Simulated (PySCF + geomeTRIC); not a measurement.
A geometry relaxed with r2SCAN-D4/def2-TZVP (PySCF + geomeTRIC), charge 0, multiplicity 1:

```xyz
5

C     -0.5336     0.0094    -0.0015
C      0.7747    -0.0124     0.0021
O      1.9358    -0.0330     0.0052
H     -1.0814    -0.9212    -0.0105
H     -1.0509     0.9573     0.0046
```

**Question.** Write the SMILES and the bond lengths and angles.

**Answer.** `C=C=O`
Bond lengths (Å): C1–C2 1.309, C1–H4 1.080, C1–H5 1.080, C2–O3 1.161. Bond angles (°): C2–C1–H4 119.5, C2–C1–H5 119.6, H4–C1–H5 120.9, C1–C2–O3 179.9.
